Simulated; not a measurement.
# Cost against result

The pair of CO (SMILES [C-]#[O+], atoms 1–2) and CH$_{2}$O$_{2}$ (SMILES OC=O, atoms 3–7), both closed shells, in one local arrangement (a lower one may exist), relaxed at PBE0-D4/def2-TZVP:

```
7
angstrom
C -0.5297 0.1387 -2.1233
O -0.0882 -0.0761 -3.1307
O -0.7724 0.3501 0.9834
C 0.4245 -0.1257 1.3134
O 1.2610 -0.4947 0.5402
H -0.8359 0.3405 0.0101
H 0.5407 -0.1329 2.4069
```

Interaction energies are counterpoise-corrected; the time is that of the whole pair.

Computed with an electronic-structure code (basis: as named in each row); correlated methods freeze the cores. B3LYP uses VWN-RPA correlation. Extrapolation: Hartree–Fock as exp(−7.88 √X), correlation as X^−2.97.

Times are rough, for one single point on 4 threads of a shared host (AMD EPYC 7R43).

The estimate by CCSD(T) at an estimated basis limit (MP2 extrapolated from triple and quadruple zeta, plus CCSD(T) − MP2 in triple zeta) is -0.127 eV.

| method | basis | time (s) | interaction energy (eV) | method less estimate |
| --- | --- | --- | --- | --- |
| HF | STO-3G | under 1 | -0.051 | 0.076 |
| PBE-D4 | STO-3G | under 1 | -0.237 | -0.110 |
| SPW92 | def2-SVP | under 1 | -0.265 | -0.138 |
| PBE-D4 | def2-SVP | under 1 | -0.181 | -0.054 |
| PBE0-D4 | def2-SVP | under 1 | -0.161 | -0.034 |
| B3LYP-D4 | 6-31G | under 1 | -0.189 | -0.062 |
| revPBE-D4 | def2-TZVPPD | 2 | -0.133 | -0.006 |
| PBE-D4 | def2-TZVPPD | 2 | -0.165 | -0.038 |
| BLYP-D4 | def2-TZVPPD | 2 | -0.135 | -0.008 |
| PBE0-D4 | def2-TZVPPD | 2 | -0.151 | -0.023 |
| wB97M-V | def2-SVP | 2 | -0.139 | -0.011 |
| HSE06-D4 | def2-TZVPPD | 2 | -0.150 | -0.023 |
| B3LYP-D4 | def2-TZVPPD | 3 | -0.138 | -0.010 |
| CCSD(T) | def2-SVP | 3 | -0.074 | 0.053 |
| r2SCAN-D4 | def2-TZVPPD | 3 | -0.142 | -0.014 |
| B2PLYP | def2-TZVPPD | 5 | -0.107 | 0.020 |
| B97M-V | def2-TZVPPD | 5 | -0.140 | -0.013 |
| wB97M-V | def2-TZVPPD | 6 | -0.125 | 0.002 |
| wB97X-V | def2-TZVPPD | 10 | -0.132 | -0.005 |
| MP2 | def2-QZVPPD | 19 | -0.133 | -0.006 |
| CCSD(T) | def2-TZVPPD | 100 | -0.116 | 0.011 |

The T1 diagnostic stays at or below 0.020.
